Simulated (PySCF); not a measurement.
Cl₄Si, triplet, at the geometry of the source list (a higher spin typed on purpose: for a closed-shell molecule this is an excited state). Base run: HF/3-21G (PySCF).

Geometry (Å):
```xyz
5

Cl    -1.1810    -1.2045    -1.1020
Si     0.0000     0.0000     0.0000
Cl    -0.7870     1.8543     0.0446
Cl     0.1288    -0.7203     1.8774
Cl     1.8392     0.0705    -0.8200
```
Charge 0, spin multiplicity 3.
Orbitals are unrestricted.
All else is at PySCF's defaults.
Base energy -2116.42365 Eh.

Variants of this job, named by their change:

| change | ΔE vs base (mEh) | SCF cycles | <S^2> | outcome |
|---|---|---|---|---|
| base | 0.000 | 29 | 2.021 | converged |
| init_guess = mod_huckel | 32.086 | 28 | 2.010 | another SCF solution |
| diis_space = 2 | - | 50 | - | not converged |
| diis_space = 4 | 0.000 | 45 | 2.021 | converged |
| conv_tol = 1e-6 | 0.000 | 21 | 2.021 | converged |
| init_guess = sap | - | 50 | - | not converged |
| diis = off; damp = 0.3 (with mf.diis_start_cycle = 200; with mf.max_cycle = 150) | -15.598 | 140 | 2.007 | another SCF solution |
| level_shift = 1.0 (with mf.max_cycle = 100) | - | 100 | - | not converged |
| DIIS = EDIIS | - | 50 | - | not converged |
| conv_tol = 1e-11 | 0.000 | 34 | 2.021 | converged |
| level_shift = 0.5 (with mf.max_cycle = 100) | 0.000 | 98 | 2.021 | converged |
| conv_tol = 1e-4 | 0.020 | 10 | 2.021 | converged |
| conv_tol_grad = 1e-7 | - | 50 | - | not converged |

A guess, shift, damping, solver or small numerical setting can't move a converged solution much, so rows marked as another SCF solution ended in a different state.

Open shells are given as the SCF converged; they aren't shown to be the lowest states, and a large step between rows can be another state.
